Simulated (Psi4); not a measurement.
# C2H3O+ (SMILES CC#[O+]): MP4/cc-pVDZ-DK

What is the energy change on altering one bond length of C2H3O+ at MP4/cc-pVDZ-DK? 

The calculation is run with Psi4 1.11.

2 further runs of the same task are left out: 2 set aside as unsound or not needed.

## (1) The structure to begin with

C2H3O+ has 6 atoms, charge +1, and is taken as a singlet. As SMILES, `CC#[O+]`. The coordinates come from a PBE0-D4/def2-TZVP relaxation.

Bond lengths: C1–C2 1.418 Å, C2–O3 1.111 Å, C1–H4 1.098 Å, C1–H5 1.098 Å, C1–H6 1.098 Å. Angles: C1–C2–O3 180.0°, C2–C1–H4 108.3°, C2–C1–H5 108.3°, C2–C1–H6 108.3°, H4–C1–H5 110.6°, H4–C1–H6 110.6°, H5–C1–H6 110.6°.

## (2) A single-point energy at MP4/cc-pVDZ-DK

c2h3o.in

```
memory 1600 MB

molecule {
  1 1
  C     -0.321600     0.308400    -0.192600
  C      0.617700    -0.592600     0.370000
  O      1.353900    -1.298000     0.810700
  H     -0.073700     0.447100    -1.253200
  H     -1.324100    -0.126000    -0.083500
  H     -0.252100     1.261200     0.348500
}

set globals {
  basis cc-pVDZ-DK
  scf_type pk
  freeze_core true
}

energy_value, wavefunction = energy("mp4", return_wfn=True)
```

The run is started by

```console
$ psi4 c2h3o.in c2h3o.out -n 1
```

c2h3o.out:

```text
[...]
  Running in c1 symmetry.
[...]
  Nuclear repulsion =   64.708135160100070
[...]
  Multiplicity = 1
[...]
  Nalpha       = 11
  Nbeta        = 11
[...]
    Number of basis functions: 57
[...]
   @RHF iter   1:  -151.98177395410497   -2.97352e-01   7.03059e-03 DIIS/ADIIS
[...]
   @RHF iter  11:  -152.06846248517277   -2.87059e-12   3.18912e-09 DIIS
[...]
    Orbital Energies [Eh]
    ---------------------
    Doubly Occupied:
       1A    -20.970599     2A    -11.717368     3A    -11.546334
       4A     -1.830008     5A     -1.352713     6A     -1.070679
       7A     -0.960550     8A     -0.955163     9A     -0.955158
      10A     -0.844325    11A     -0.844306
[...]
  @RHF Final Energy:  -152.06846248517277
   => Energetics <=
    Nuclear Repulsion Energy =             64.7081351601000705
    One-Electron Energy =                -327.4587888595263507
    Two-Electron Energy =                 110.6821912142534927
    Total Energy =                       -152.0684624851727733
[...]
 Multipole Moments:
 ------------------------------------------------------------------------------------
     Multipole            Electronic (a.u.)      Nuclear  (a.u.)        Total (a.u.)
 ------------------------------------------------------------------------------------
 L = 1.  Multiply by 2.5417464519 to convert [e a0] to [Debye]
 Dipole X            :          2.1736187           -3.0822134           -0.9085946
 Dipole Y            :         -2.0848586            2.9556645            0.8708059
 Dipole Z            :          1.3019009           -1.8458973           -0.5439965
 Magnitude           :                                                    1.3710505
[...]
      * MP2 total energy:                   -152.503352098373
[...]
      * MP3 total energy:                   -152.511249274790
[...]
```

Run time: 2.8 s. Hardware: 1 thread of AMD EPYC 9R45 (Zen 5), shared host; peak memory 0.27 GiB.

## (3) The distorted shape, same level

c2h3o.sdf

```

     RDKit          3D

  6  5  0  0  0  0  0  0  0  0999 V2000
   -0.1211    0.3953   -0.2144 C   0  0  0  0  0  0  0  0  0  0  0  0
    0.8182   -0.5057    0.3482 C   0  0  0  0  0  0  0  0  0  0  0  0
    1.5544   -1.2111    0.7889 O   0  0  0  0  0  0  0  0  0  0  0  0
    0.1268    0.5340   -1.2750 H   0  0  0  0  0  0  0  0  0  0  0  0
   -1.3241   -0.1260   -0.0835 H   0  0  0  0  0  0  0  0  0  0  0  0
   -0.0516    1.3481    0.3267 H   0  0  0  0  0  0  0  0  0  0  0  0
  2  1  1  0
  3  2  3  0
  4  1  1  0
  5  1  1  0
  6  1  1  0
M  CHG  1   3   1
M  END
$$$$
```

run.py

```python
import psi4
from rdkit import Chem

psi4.set_memory(1600000000)
psi4.set_num_threads(1)
psi4.set_output_file('psi4.out', False)

rd = Chem.SDMolSupplier('c2h3o.sdf', removeHs=False, sanitize=False)[0]
xyz = rd.GetConformer().GetPositions()
atoms = '\n'.join(f'{a.GetSymbol()} {x:.4f} {y:.4f} {z:.4f}' for a, (x, y, z) in zip(rd.GetAtoms(), xyz))
m = psi4.geometry('1 1\n' + atoms + '')

psi4.set_options({
    'basis': 'cc-pVDZ-DK',
    'scf_type': 'pk',
    'freeze_core': True,
})

E, wfn = psi4.energy("mp4", return_wfn=True)
print(f'mp4 energy: {E:.10f} Eh')
for k, v in sorted(psi4.core.scalar_variables().items()):
    print(f'{k:45s} {v:18.10f}')
```

The run is started by

```console
$ python run.py
```

psi4.out:

```text
[...]
  Running in c1 symmetry.
[...]
  Nuclear repulsion =   63.991984930896521
[...]
  Multiplicity = 1
[...]
  Nalpha       = 11
  Nbeta        = 11
[...]
    Number of basis functions: 57
[...]
   @RHF iter   1:  -151.96215387841019   -3.95640e-01   6.84330e-03 ADIIS/DIIS
[...]
   @RHF iter  11:  -152.04568180043228   -3.04112e-12   7.82317e-09 DIIS
[...]
    Orbital Energies [Eh]
    ---------------------
    Doubly Occupied:
       1A    -20.966294     2A    -11.714087     3A    -11.559163
       4A     -1.826351     5A     -1.339302     6A     -1.064944
       7A     -0.955042     8A     -0.951956     9A     -0.939409
      10A     -0.842189    11A     -0.798261
[...]
  @RHF Final Energy:  -152.04568180043228
   => Energetics <=
    Nuclear Repulsion Energy =             63.9919849308965212
    One-Electron Energy =                -326.1613407479104580
    Two-Electron Energy =                 110.1236740165816457
    Total Energy =                       -152.0456818004322770
[...]
 Multipole Moments:
 ------------------------------------------------------------------------------------
     Multipole            Electronic (a.u.)      Nuclear  (a.u.)        Total (a.u.)
 ------------------------------------------------------------------------------------
 L = 1.  Multiply by 2.5417464519 to convert [e a0] to [Debye]
 Dipole X            :          2.2411128           -3.2569428           -1.0158300
 Dipole Y            :         -2.0255441            2.8799339            0.8543898
 Dipole Z            :          1.2792859           -1.8268993           -0.5476134
 Magnitude           :                                                    1.4358875
[...]
      * MP2 total energy:                   -152.483797488626
[...]
      * MP3 total energy:                   -152.491833852981
[...]
```

Wall time 2.9 s (1 thread of AMD EPYC 9R45 (Zen 5), shared host); peak memory 0.3 GiB.

## (4) Outcome

At MP4/cc-pVDZ-DK, 3 core orbitals frozen:

```
                                                         quantity          value
                                        first shape: total energy  -152.54165 Eh
                 first shape: HOMO energy (Hartree–Fock orbitals)      -22.97 eV
                 first shape: LUMO energy (Hartree–Fock orbitals)       -3.59 eV
               first shape: HOMO–LUMO gap (Hartree–Fock orbitals)       19.38 eV
         first shape: correlation energy (3 core orbitals frozen)     -473.2 mEh
                                    distorted shape: total energy  -152.52293 Eh
             distorted shape: HOMO energy (Hartree–Fock orbitals)      -21.72 eV
             distorted shape: LUMO energy (Hartree–Fock orbitals)       -3.89 eV
           distorted shape: HOMO–LUMO gap (Hartree–Fock orbitals)       17.83 eV
     distorted shape: correlation energy (3 core orbitals frozen)     -477.2 mEh
energy change with the C1–H5 bond stretched from 1.098 to 1.318 Å       0.509 eV
```

What this shows: With the C1–H5 bond stretched from 1.098 to 1.318 Å the energy rises by 0.51 eV (49.1 kJ/mol). The first shape isn't relaxed at this level, so the change isn't measured from a minimum. The basis (first shape) was made for a relativistic Hamiltonian, but the run is non-relativistic. The basis (distorted shape) was made for a relativistic Hamiltonian, but the run is non-relativistic.
